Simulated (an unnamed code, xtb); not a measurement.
## Ligand exchange: C4H9F + H2S → C4H10S + HF

Species: C4H9F `CC(C)CF`, singlet; H2S (hydrogen sulfide) `S`, singlet; C4H10S `CC(C)CS`, singlet; HF (hydrogen fluoride), singlet. The partners trade F for SH: C–F and H–SH bonds give way to C–SH and H–F.

Shapes, held fixed at every level: PBE0-D4/def2-TZVP. Flexible molecules stand in one conformer, not always the lowest. Programs: unnamed code, xtb 6.7.1. Electronic energies: no zero-point or thermal term.

```csv
level,kind,ΔE (kJ/mol),less CCSD(T)/CBS estimate,core time (sum over the molecules)
GFN1-xTB,semi-empirical,+61.7,+93.7,–
HF/def2-TZVPP,Hartree–Fock,+0.7,+32.7,–
PBE-D4/def2-TZVPP,GGA,-23.4,+8.6,20 s
B3LYP-D4/def2-TZVPP,global hybrid,-17.2,+14.8,39 s
PBE0-D4/def2-TZVPP,global hybrid,-25.3,+6.7,22 s
wB97X-V/def2-TZVPP,range-separated hybrid,-15.5,+16.5,50 s
B2PLYP/def2-TZVPP,double hybrid,-17.3,+14.7,72 s
MP2/def2-TZVPP,perturbation theory,-38.7,-6.7,–
CCSD(T)/CBS estimate,coupled cluster or CI,-32.0,0.0,25 min
```

The highest level, CCSD(T)/CBS estimate, gives ΔE = -32.0 kJ/mol; the levels span -38.7 to +61.7. They disagree on the sign: 2 of 9 are positive. GFN1-xTB strays far from the other rows. The column of differences is taken from that level and isn't an error. No measured value is set beside it here. The CBS estimate extrapolates MP2 from def2-TZVPP and def2-QZVPP and adds CCSD(T) − MP2 in the triple-zeta set, cores frozen. Core time is wall time times threads, on shared x86 and Arm servers, and rough.

Timing: on various AMD EPYC, Arm Neoverse and Intel Xeon processors (where recorded). For example: CCSD(T)/def2-TZVPP single point in the unnamed code (4 runs, 2 to 15 atoms), 0.25 s to 16 min each on 2 to 4 threads. Some hosts were shared, so the times are rough. The unnamed code was a development build.
